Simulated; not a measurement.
Stretching the Al1–H2 bond in AlH3 (SMILES [AlH3]) (multiplicity 1 held, fragments rigid). Energies count from the point at 1.580 Å.
Geometry at that point (charge 0, multiplicity 1):
```xyz
4

Al     0.00000     0.00000     0.00000
H      1.57335    -0.14615    -0.00158
H     -0.91324    -1.28949     0.00099
H     -0.66010     1.43564     0.00058
```

Signs of static correlation in cc-pV(D+d)Z, with CASSCF(2,2), from runs.

```csv
R (Å),T1 of restricted CCSD,⟨S²⟩ of UHF,largest double amplitude of restricted CCSD,weight of the CASSCF reference in MRCISD,CASSCF natural occupations
1.264,0.008,0.000,0.033,0.950,1.99 0.01
1.422,0.008,0.000,0.032,0.950,1.98 0.02
1.580,0.009,0.000,0.035,0.950,1.98 0.02
1.738,0.009,0.000,0.045,0.950,1.97 0.03
1.896,0.011,0.000,0.081,0.950,1.96 0.04
2.133,0.014,0.000,0.122,0.950,1.93 0.07
2.370,0.020,0.134,?,0.951,1.90 0.10
2.765,0.034,0.661,?,0.950,1.79 0.21
3.160,0.057,0.869,0.409,0.950,1.63 0.37
3.634,0.089,0.960,0.594,0.949,1.42 0.58
4.266,0.121,0.994,0.811,0.949,1.20 0.80
5.056,0.138,1.002,0.964,0.948,1.08 0.92
```

Fill in the missing entries.


- 2.370, largest double amplitude of restricted CCSD: 0.171
- 2.765, largest double amplitude of restricted CCSD: 0.275

Doubts at one or more of the structures used: a restricted determinant that unrestricted orbitals would lower (R-CCSD(T)/cc-pV(D+d)Z); other coupled-cluster roots lie near (R-CCSD(T)/cc-pV(D+d)Z); T1 above 0.05 (R-CCSD(T)/cc-pV(D+d)Z, U-CCSD(T)/cc-pV(D+d)Z); a spin-contaminated determinant (U-CCSD(T)/cc-pV(D+d)Z).
